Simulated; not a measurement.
## Structure relaxation of InRh3

Level of theory: DFT PBE, scalar-relativistic, plane waves, PAW. Cutoff 420 eV, Γ-centred k mesh, Gaussian smearing, no spin polarisation in the final step.

The start puts InRh3 on the A15 structure type (Pm-3n, No. 223), with In in place of Si, Rh in place of Cr, at a guessed volume.

```yaml
crystal:
  lattice:
    - [4.98337, 0.00000, 0.00000]
    - [0.00000, 4.98337, 0.00000]
    - [0.00000, 0.00000, 4.98337]
  atoms:
    - { symbol: In, position: [0.00000, 0.00000, 0.00000] }
    - { symbol: In, position: [0.50000, 0.50000, 0.50000] }
    - { symbol: Rh, position: [0.00000, 0.50000, 0.25000] }
    - { symbol: Rh, position: [0.00000, 0.50000, 0.75000] }
    - { symbol: Rh, position: [0.25000, 0.00000, 0.50000] }
    - { symbol: Rh, position: [0.75000, 0.00000, 0.50000] }
    - { symbol: Rh, position: [0.50000, 0.75000, 0.00000] }
    - { symbol: Rh, position: [0.50000, 0.25000, 0.00000] }
```

Cell and atoms relax at zero pressure; the relaxation can't lower the symmetry of the start. After a coarse first stage the cell is made exact in the group found at 0.06 Å.

The zero of energy is the elements' standard structures at the same level; no fitted shifts are applied.

Task: Which crystal results?

Result: It keeps Pm-3n (No. 223). The result has the A15 structure. Conventional cell: a = 5.040 Å. In has 12 Rh at 2.82 Å; Rh is coordinated by 2 Rh at 2.52 Å, 4 In at 2.82 Å and 8 Rh at 3.09 Å.

```cif
data_structure
_symmetry_space_group_name_H-M 'Pm-3n'
_symmetry_Int_Tables_number 223
_cell_length_a 5.0397
_cell_length_b 5.0397
_cell_length_c 5.0397
_cell_angle_alpha 90.000
_cell_angle_beta 90.000
_cell_angle_gamma 90.000
_cell_volume 128.00
loop_
_atom_site_label
_atom_site_type_symbol
_atom_site_symmetry_multiplicity
_atom_site_Wyckoff_symbol
_atom_site_fract_x
_atom_site_fract_y
_atom_site_fract_z
_atom_site_occupancy
In1 In 2 a 0.00000 0.00000 0.00000 1
Rh1 Rh 6 c 0.00000 0.50000 0.25000 1
```

Task: What are its volume, energy, density and gap?

Result: The volume per atom is 16.00 Å³. The density is 10.99 g/cm³. The energy over the elements is 0.11 eV/atom. The gap on the 8×8×8 mesh is 0 eV (a metal).

The final run used a 8×8×8 mesh on its 8-atom cell and 0.10 eV smearing. For metals, differences of a few meV/atom aren't resolved. A structure relaxed within its symmetry needn't be a true minimum.

Cost: 3 runs of about 2.2 core-minutes in all, on Arm Neoverse V1 (shared hosts).